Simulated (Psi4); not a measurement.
# CAM-B3LYP/def2-TZVPPD run of AlH3 (SMILES [AlH3])

Aim: the vertical singlet–triplet gap of AlH3 at CAM-B3LYP/def2-TZVPPD, from 2 runs. 

The results are computed with Psi4 1.11.

1 further run of the same task is left out (set aside as unsound or not needed).

### Step 1. The system as given

AlH3 has 4 atoms, charge 0, and is taken as a singlet. SMILES: `[AlH3]`. The shape is that of a PBE0-D4/def2-TZVP optimisation.

Bond lengths: Al1–H2 1.586 Å, Al1–H3 1.586 Å, Al1–H4 1.586 Å. Angles: H2–Al1–H3 120.0°, H2–Al1–H4 120.0°, H3–Al1–H4 120.0°.

### Step 2. The energy at CAM-B3LYP/def2-TZVPPD

Input file alh3.py:

```python
import psi4

psi4.set_memory('2200 MB')
psi4.set_num_threads(1)
psi4.core.set_output_file('alh3.out', False)

molecule = psi4.geometry("""
0 1
Al     0.013700    -0.014800    -0.005100
H      0.633200     0.670900     1.283600
H     -1.340800    -0.832000     0.105100
H      0.749400     0.115700    -1.403900
symmetry c1
no_reorient
no_com
""")

psi4.set_options({
    'basis': 'def2-TZVPPD',
    'puream': True,
    'e_convergence': 1e-09,
    'd_convergence': 1e-08,
    'scf_type': 'pk',
    'dft_radial_points': 99,
    'dft_spherical_points': 590,
})

energy_value, wavefunction = psi4.energy("cam-b3lyp", return_wfn=True)
psi4.oeprop(wavefunction, "DIPOLE", "MULLIKEN_CHARGES", "MAYER_INDICES", title="CAM-B3LYP")
print('E =', round(energy_value, 9))
```

Command:

```bash
$ python alh3.py
```

alh3.out:

```text
[...]
  Running in c1 symmetry.
[...]
  Nuclear repulsion =   13.592190814956911
[...]
  Multiplicity = 1
[...]
  Nalpha       = 8
  Nbeta        = 8
[...]
    Number of basis functions: 99
[...]
   @RKS iter   1:  -244.19289666249909   -5.20810e-01   2.12551e-03 DIIS/ADIIS
[...]
   @RKS iter   8:  -244.20621599914955   -1.42109e-12   7.35415e-10 DIIS
[...]
    Orbital Energies [Eh]
    ---------------------
    Doubly Occupied:
       1A    -56.097556     2A     -4.209068     3A     -2.767262
       4A     -2.758164     5A     -2.758164     6A     -0.493618
       7A     -0.367732     8A     -0.367721
[...]
  @RKS Final Energy:  -244.20621599914955
   => Energetics <=
    Nuclear Repulsion Energy =             13.5921908149569113
    One-Electron Energy =                -365.7327096648282350
    Two-Electron Energy =                 122.7659505694016531
    DFT Exchange-Correlation Energy =     -14.8316477186798856
    Empirical Dispersion Energy =           0.0000000000000000
    VV10 Nonlocal Energy =                  0.0000000000000000
    Total Energy =                       -244.2062159991495776
[...]
 Multipole Moments:
 ------------------------------------------------------------------------------------
     Multipole            Electronic (a.u.)      Nuclear  (a.u.)        Total (a.u.)
 ------------------------------------------------------------------------------------
 L = 1.  Multiply by 2.5417464519 to convert [e a0] to [Debye]
 Dipole X            :         -0.4159854            0.4155508           -0.0004347
 Dipole Y            :          0.4499812           -0.4493769            0.0006043
 Dipole Z            :          0.1539683           -0.1540127           -0.0000444
 Magnitude           :                                                    0.0007457
[...]
  Mulliken Charges: (a.u.)
   Center  Symbol    Alpha    Beta     Spin     Total
       1    AL     6.30817  6.30817  0.00000  0.38366
       2     H     0.56394  0.56394  0.00000 -0.12788
       3     H     0.56394  0.56394  0.00000 -0.12788
       4     H     0.56395  0.56395  0.00000 -0.12790
   Total alpha =  8.00000, Total beta =  8.00000, Total charge = -0.00000
  Mayer Bond Indices:
[...]
```

The script printed:

```text
E = -244.206215999
```

Run time: 14 s. Hardware: 1 thread of AMD EPYC 7R43 (Zen 3), shared host; peak memory 1.1 GiB.

### Step 3. The triplet

Input file alh3.dat:

```
memory 2200 mb

molecule geom {
  0 3
  Al
  H 1 r2
  H 1 r3 2 a3
  H 1 r4 3 a4 2 d4

  r2 = 1.585784
  r3 = 1.585759
  a3 = 120.00306
  r4 = 1.585852
  a4 = 119.9976
  d4 = 179.94931
  symmetry c1
}

set globals {
  basis                def2-TZVPPD
  reference            uks
  puream               true
  e_convergence        1e-09
  d_convergence        1e-08
  scf_type             pk
  dft_radial_points    99
  dft_spherical_points 590
  maxiter              100
}

E, wfn = energy('cam-b3lyp', return_wfn=True)
oeprop(wfn, 'WIBERG_LOWDIN_INDICES', 'DIPOLE', 'LOWDIN_CHARGES')
print_variables()
```

Command:

```bash
$ psi4 -i alh3.dat -o alh3.out -n 1
```

alh3.out:

```text
[...]
  Running in c1 symmetry.
[...]
  Nuclear repulsion =   13.592190520681132
[...]
  Multiplicity = 3
[...]
  Nalpha       = 9
  Nbeta        = 7
[...]
    Number of basis functions: 99
[...]
   @UKS iter   1:  -243.99409745839358   -3.22011e-01   2.34819e-03 DIIS/ADIIS
[...]
   @UKS iter  20:  -244.01719181352973   -2.27374e-12   8.96053e-09 DIIS
[...]
   @S^2 Observed:                2.007327305E+00
[...]
    Orbital Energies [Eh]
    ---------------------
    Alpha Occupied:
       1A    -56.102354     2A     -4.215968     3A     -2.772143
       4A     -2.770302     5A     -2.764639     6A     -0.578476
       7A     -0.456243     8A     -0.398018     9A     -0.188658
    Alpha Virtual:
      10A      0.021536    11A      0.023935    12A      0.046119
      13A      0.058118    14A      0.075481    15A      0.081987
      16A      0.095628    17A      0.112264    18A      0.135534
      19A      0.168501    20A      0.173999    21A      0.184887
      22A      0.207524    23A      0.222715    24A      0.234003
      25A      0.246009    26A      0.282100    27A      0.289731
[...]
  @UKS Final Energy:  -244.01719181352973
   => Energetics <=
    Nuclear Repulsion Energy =             13.5921905206811324
    One-Electron Energy =                -365.3431097567396932
    Two-Electron Energy =                 122.5030008015159666
    DFT Exchange-Correlation Energy =     -14.7692733789871173
    Empirical Dispersion Energy =           0.0000000000000000
    VV10 Nonlocal Energy =                  0.0000000000000000
    Total Energy =                       -244.0171918135297346
[...]
 Multipole Moments:
 ------------------------------------------------------------------------------------
     Multipole            Electronic (a.u.)      Nuclear  (a.u.)        Total (a.u.)
 ------------------------------------------------------------------------------------
 L = 1.  Multiply by 2.5417464519 to convert [e a0] to [Debye]
 Dipole X            :         -0.0001919           -0.0010622           -0.0012541
 Dipole Y            :         -0.4804105           -0.0001152           -0.4805257
 Dipole Z            :         -0.2772544           -0.0000687           -0.2773231
 Magnitude           :                                                    0.5548104
[...]
```

It took 43 s on 1 thread of AMD EPYC 7R43 (Zen 3), shared host; peak memory 1.1 GiB.

### Step 4. Outcome

At CAM-B3LYP/def2-TZVPPD:

| quantity | value |
| --- | --- |
| singlet: total energy | -244.20622 Eh |
| singlet: dipole moment | 0.00 D |
| singlet: HOMO energy | -10.01 eV |
| singlet: LUMO energy | -0.85 eV |
| singlet: HOMO–LUMO gap | 9.15 eV |
| triplet: total energy | -244.01719 Eh |
| triplet: dipole moment | 1.41 D |
| triplet: HOMO energy (highest over α and β) | -5.13 eV |
| triplet: ⟨S²⟩ | 2.007 |
| vertical energy of the triplet above the singlet | 5.144 eV |

What this shows: At this shape the triplet lies 5.14 eV (119 kcal/mol) above the singlet.
